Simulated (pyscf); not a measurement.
Optimised with ωB97X-D3(BJ)/def2-SVP in PySCF.

Task: Estimate by transition-state theory (the high-pressure limit) the rate constant of `[CH]#[C][CH2][CH2][CH2]` [doublet] -> `[CH2]1[CH2][CH2]1` + `[C]#[CH]` [doublet] (doublet surface; C–C broken, C–C formed) at 1200 K, with ωB97M-D3(BJ)/def2-TZVP energies (ideal gas, 1 atm, RRHO with modes under 100 cm⁻¹ raised to 100, one conformer, R ln 2 for chiral ones without a mode under 150 cm⁻¹; no tunnelling).

Result: The electronic barrier is 68.8 kcal/mol and the thermal terms add +1.1, so ΔG‡ = 69.9 kcal/mol. With k_BT/h = 2.50e+13 s⁻¹ and RT = 2.385 kcal/mol, k = 4.7e+00 s⁻¹. Wigner's tunnelling factor for 735i cm⁻¹ would be 1.03. A shift of 1 kcal/mol in the barrier changes k by a factor 1.5. On the product side the descent ends in a complex, 4.2 kcal/mol under the separated species and 4.3 kcal/mol under the saddle at ωB97X-D3(BJ)/def2-TZVP. The same reactants have a lower exit, to •HC=C=CH₂ + H₂C=CH₂ (no saddle counted: cutting one bond, which may have a small barrier of its own, costs +15.3 kcal/mol at ωB97M-D3(BJ)/def2-TZVP, against +68.8 kcal/mol here). HC≡C–CH₂–CH₂–CH₂• lies 27.2 kcal/mol over its isomer •H₂C–C(=CH₂)–CH=CH₂ (electronic energy, ωB97M-D3(BJ)/def2-TZVP). cyclopropane lies 6.6 kcal/mol over its isomer H₂C=CH–CH₃ (electronic energy, ωB97M-D3(BJ)/def2-TZVP). One saddle was located; it need not be the lowest between these sides.
